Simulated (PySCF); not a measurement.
# C5H4 (SMILES C#CC=C=C): levels of theory compared

Aim: a comparison of 6 runs (HF/STO-3G, HF/6-311G**, B3LYP/6-31G*, CAM-B3LYP/def2-SVP, PBE0/def2-SVP, B3LYP/def2-TZVP) of C5H4. 

The calculation is run with PySCF 2.14.0.

**1. The molecule**

The species is C5H4 (9 atoms), meant as a singlet with charge 0. As SMILES, `C#CC=C=C`. The coordinates come from a GFN2-xTB relaxation.

Bond lengths: C1–C2 1.200 Å, C2–C3 1.413 Å, C3–C4 1.305 Å, C4–C5 1.291 Å, C1–H6 1.049 Å, C3–H7 1.084 Å, C5–H8 1.079 Å, C5–H9 1.079 Å. Angles: C1–C2–C3 178.6°, C2–C3–C4 123.1°, C3–C4–C5 179.8°, C2–C1–H6 179.0°, C2–C3–H7 116.1°, C4–C3–H7 120.9°, C4–C5–H8 121.9°, C4–C5–H9 121.9°, H8–C5–H9 116.2°.

**2. Energy and forces at HF/STO-3G (run 1)**

File run.py:

```python
import pyscf.grad
from pyscf import gto, scf

system = gto.M(
    atom=[
    ('C', (-0.086560, 2.268820, -1.226560)),
    ('C', (0.304900, 1.216140, -0.802890)),
    ('C', (0.799040, -0.011940, -0.308740)),
    ('C', (0.086690, -0.823000, 0.425330)),
    ('C', (-0.621240, -1.621970, 1.152010)),
    ('H', (-0.438670, 3.179490, -1.609050)),
    ('H', (1.821180, -0.255780, -0.575000)),
    ('H', (-1.229510, -2.399730, 0.716480)),
    ('H', (-0.635820, -1.552040, 2.228410)),
],
    max_memory=1860,
    verbose=3,
    spin=0,
    basis='sto-3g',
)

mf = scf.RHF(system)
mf.conv_tol = 1e-10
mf.kernel()
if not mf.converged:
    mf = mf.newton().run(mf.mo_coeff, mf.mo_occ)

e_final = mf.e_tot
print('Final energy', e_final)
grad = mf.Gradients().kernel()
mf.analyze()
```

Run with:

```sh
$ OMP_NUM_THREADS=1 python run.py
```

The log of the run:

```text
converged SCF energy = -189.148345610547
Final energy -189.14834561054747
--------------- RHF gradients ---------------
         x                y                z
0 C    -0.0301400919     0.0842831716    -0.0329775545
1 C     0.0384823556    -0.1057598649     0.0420872996
2 C    -0.0041625926     0.0368772242    -0.0185931569
3 C    -0.0023201106     0.0010615589     0.0001045705
4 C    -0.0073088802    -0.0074599475     0.0075845932
5 H     0.0054366542    -0.0148879735     0.0055820115
6 H    -0.0023288939     0.0035531985    -0.0011519151
7 H     0.0023796430     0.0028775518     0.0018453745
8 H    -0.0000380838    -0.0005449191    -0.0044812228
----------------------------------------------
**** MO energy ****
MO #1   energy= -11.0610285296259  occ= 2
MO #2   energy= -11.0487048998076  occ= 2
MO #3   energy= -11.040380313893   occ= 2
MO #4   energy= -11.0053029136005  occ= 2
MO #5   energy= -10.9856803888455  occ= 2
MO #6   energy= -1.04635457815845  occ= 2
MO #7   energy= -0.967347730020522 occ= 2
MO #8   energy= -0.899605261112879 occ= 2
MO #9   energy= -0.711713270158106 occ= 2
MO #10  energy= -0.652986618451643 occ= 2
MO #11  energy= -0.591647648835542 occ= 2
MO #12  energy= -0.587678214048158 occ= 2
MO #13  energy= -0.577714840134196 occ= 2
MO #14  energy= -0.412890152504594 occ= 2
MO #15  energy= -0.339528080436917 occ= 2
MO #16  energy= -0.334368720508222 occ= 2
MO #17  energy= -0.275777565341168 occ= 2
MO #18  energy= 0.253595869899115  occ= 0
MO #19  energy= 0.300171551590561  occ= 0
MO #20  energy= 0.399531844661134  occ= 0
MO #21  energy= 0.481174910884808  occ= 0
MO #22  energy= 0.594463835349731  occ= 0
MO #23  energy= 0.668829549203243  occ= 0
MO #24  energy= 0.724684201386883  occ= 0
MO #25  energy= 0.81369254048817   occ= 0
MO #26  energy= 0.817824020999471  occ= 0
MO #27  energy= 0.838536119626891  occ= 0
MO #28  energy= 1.30478103014578   occ= 0
MO #29  energy= 1.50856749278582   occ= 0
 ** Mulliken atomic charges  **
charge of    0C =     -0.10326
charge of    1C =     -0.02503
charge of    2C =     -0.07418
charge of    3C =      0.06785
charge of    4C =     -0.11923
charge of    5H =      0.07726
charge of    6H =      0.06076
charge of    7H =      0.05788
charge of    8H =      0.05794
Dipole moment(X, Y, Z, Debye): -0.09567, -0.48752,  0.30084
```

It took 1.6 s on 1 thread of Intel Xeon at 2.70GHz, shared host; peak memory 0.12 GiB.

**3. Energy and gradient at HF/6-311G(d,p) (run 2)**

File geometry.xyz:

```xyz
9
C5H4
C     -0.086560     2.268820    -1.226560
C      0.304900     1.216140    -0.802890
C      0.799040    -0.011940    -0.308740
C      0.086690    -0.823000     0.425330
C     -0.621240    -1.621970     1.152010
H     -0.438670     3.179490    -1.609050
H      1.821180    -0.255780    -0.575000
H     -1.229510    -2.399730     0.716480
H     -0.635820    -1.552040     2.228410
```

File input.py:

```python
import pyscf.grad
from pyscf import gto

mol = gto.M(
    atom='geometry.xyz',
    basis='6-311g**',
    verbose=3,
    max_memory=1860,
)

mf = mol.RHF()
mf.conv_tol = 1e-10
mf.kernel()
if not mf.converged:
    mf = mf.newton().run(mf.mo_coeff, mf.mo_occ)

e_tot = mf.e_tot
print('E = %.10f Eh' % e_tot)
grad = mf.Gradients().kernel()
mf.analyze()
```

Run with:

```sh
$ OMP_NUM_THREADS=1 python input.py
```

The log of the run:

```text
converged SCF energy = -191.579638527482
[... 11 lines left out ...]
MO #2   energy= -11.2643163895923  occ= 2
[... 13 lines left out ...]
MO #16  energy= -0.393898050637701 occ= 2
[... 13 lines left out ...]
MO #30  energy= 0.528983808427739  occ= 0
[... 13 lines left out ...]
MO #44  energy= 0.832785617296668  occ= 0
[... 13 lines left out ...]
MO #58  energy= 1.49864553694719   occ= 0
[... 13 lines left out ...]
MO #72  energy= 2.00416566024785   occ= 0
[... 13 lines left out ...]
MO #86  energy= 2.83264033067018   occ= 0
[... 13 lines left out ...]
MO #100 energy= 3.40201772105166   occ= 0
[... 13 lines left out ...]
MO #114 energy= 26.3185616213466   occ= 0
[... 10 lines left out ...]
Dipole moment(X, Y, Z, Debye): -0.13740, -0.71156,  0.43943
```

Wall time 13 s (1 thread of Intel Xeon at 2.70GHz, shared host); peak memory 0.28 GiB.

Run 3 isn't shown in full; the table further down has it.

**4. Energy and gradient at CAM-B3LYP/def2-SVP (run 4)**

File calc.py:

```python
# C#CC=C=C
import pyscf.grad
from pyscf import gto, dft

mol = gto.Mole()
mol.atom = '''
C     -0.163575     4.287448    -2.317862
C      0.576177     2.298172    -1.517242
C      1.509967    -0.022563    -0.583434
C      0.163820    -1.555245     0.803757
C     -1.173973    -3.065079     2.176983
H     -0.828966     6.008365    -3.040664
H      3.441531    -0.483354    -1.086593
H     -2.323437    -4.534832     1.353951
H     -1.201526    -2.932931     4.211085
'''
mol.max_memory = 1860
mol.unit = 'bohr'
mol.basis = 'def2-svp'
mol.verbose = 3
mol.build()

calc0 = dft.RKS(mol)
calc0.xc = 'cam-b3lyp'
calc0.grids.level = 5
calc0.conv_tol = 1e-10
calc0.kernel()
if not calc0.converged:
    calc0 = calc0.newton().run(calc0.mo_coeff, calc0.mo_occ)

e_final = calc0.e_tot
print(f'total energy: {e_final:.8f} hartree')
grad = calc0.Gradients().kernel()
calc0.analyze()
```

Run with:

```sh
$ OMP_NUM_THREADS=1 python calc.py
```

The log of the run:

```text
converged SCF energy = -192.538010385854
[... 11 lines left out ...]
MO #2   energy= -10.2921076029562  occ= 2
[... 10 lines left out ...]
MO #13  energy= -0.525195844741932 occ= 2
[... 10 lines left out ...]
MO #24  energy= 0.164064184405398  occ= 0
[... 10 lines left out ...]
MO #35  energy= 0.582534116826993  occ= 0
[... 10 lines left out ...]
MO #46  energy= 0.823459106976586  occ= 0
[... 10 lines left out ...]
MO #57  energy= 1.49758812889907   occ= 0
[... 10 lines left out ...]
MO #68  energy= 1.89301313197068   occ= 0
[... 10 lines left out ...]
MO #79  energy= 2.38988189277817   occ= 0
[... 10 lines left out ...]
MO #90  energy= 3.94925838704894   occ= 0
[... 10 lines left out ...]
Dipole moment(X, Y, Z, Debye): -0.08253, -0.63754,  0.37724
```

It took 42 s on 1 thread of Intel Xeon at 2.70GHz, shared host; peak memory 0.91 GiB.

Run 5 isn't shown in full; the table further down has it.

**5. Energy and gradient at B3LYP/def2-TZVP (run 6)**

File run.py:

```python
# C#CC=C=C
from pyscf import gto, dft

molecule = gto.Mole()
molecule.atom = '''
C     -0.163575     4.287448    -2.317862
C      0.576177     2.298172    -1.517242
C      1.509967    -0.022563    -0.583434
C      0.163820    -1.555245     0.803757
C     -1.173973    -3.065079     2.176983
H     -0.828966     6.008365    -3.040664
H      3.441531    -0.483354    -1.086593
H     -2.323437    -4.534832     1.353951
H     -1.201526    -2.932931     4.211085
'''
molecule.verbose = 3
molecule.max_memory = 1860
molecule.basis = 'def2-tzvp'
molecule.unit = 'bohr'
molecule.build()

mf = dft.RKS(molecule)
mf.xc = 'b3lyp'
mf.grids.level = 5
mf.conv_tol = 1e-10
mf.kernel()
if not mf.converged:
    mf = mf.newton().run(mf.mo_coeff, mf.mo_occ)

energy = mf.e_tot
print('E = %.10f Eh' % energy)
grad = mf.nuc_grad_method().kernel()
mf.analyze()
```

Run with:

```sh
$ OMP_NUM_THREADS=1 python run.py
```

The log of the run:

```text
converged SCF energy = -192.880546827339
[... 20 lines left out ...]
MO #11  energy= -0.490634778218599 occ= 2
[... 20 lines left out ...]
MO #32  energy= 0.222576167319657  occ= 0
[... 20 lines left out ...]
MO #53  energy= 0.63083450004492   occ= 0
[... 20 lines left out ...]
MO #74  energy= 1.33281231477313   occ= 0
[... 20 lines left out ...]
MO #95  energy= 1.89804318549833   occ= 0
[... 20 lines left out ...]
MO #116 energy= 2.70213152894808   occ= 0
[... 20 lines left out ...]
MO #137 energy= 3.13284815436441   occ= 0
[... 20 lines left out ...]
MO #158 energy= 4.10966727193482   occ= 0
[... 20 lines left out ...]
MO #179 energy= 23.538674462893    occ= 0
[... 10 lines left out ...]
Dipole moment(X, Y, Z, Debye): -0.08650, -0.65183,  0.38615
```

Wall time 2.1 min (1 thread of Intel Xeon at 2.70GHz, shared host); peak memory 2.5 GiB.

**6. Overview of the runs**

```
run                               level  Cartesian functions  integration grid  energy (Eh)  dipole moment (D)  HOMO energy (eV)  LUMO energy (eV)  wall time
  1                           HF/STO-3G                   no                 –  -189.148346               0.58             -7.50              6.90      1.6 s
  2                         HF/6-311G**                   no                 –  -191.579639               0.85             -9.29              3.21       13 s
  3  B3LYP/6-31G* (Cartesian functions)                  yes                 5  -192.798716               0.64             -6.45             -0.49       30 s
  4                  CAM-B3LYP/def2-SVP                   no                 5  -192.538010               0.75             -8.18              0.57       42 s
  5                       PBE0/def2-SVP                   no                 5  -192.415605               0.75             -6.98             -0.62       37 s
  6                     B3LYP/def2-TZVP                   no                 5  -192.880547               0.76             -6.82             -0.95    2.1 min
```

**7. What came out**

```
                       quantity          value
            run 6: total energy  -192.88055 Eh
           run 6: dipole moment         0.76 D
             run 6: HOMO energy       -6.82 eV
             run 6: LUMO energy       -0.95 eV
           run 6: HOMO–LUMO gap        5.88 eV
run 6: largest force on an atom     0.560 eV/Å
```

In words: The dipole moment (its size) runs from 0.58 D (HF/STO-3G) to 0.85 D (HF/6-311G**). The HOMO–LUMO gap runs from 5.88 eV (B3LYP/def2-TZVP) to 14.40 eV (HF/STO-3G). The two ends differ in method and basis. Totals of different functionals can't be ranked against each other. In run 1 the basis is minimal, so the values are rough. All runs together took 4.1 min, the longest 2.1 min.
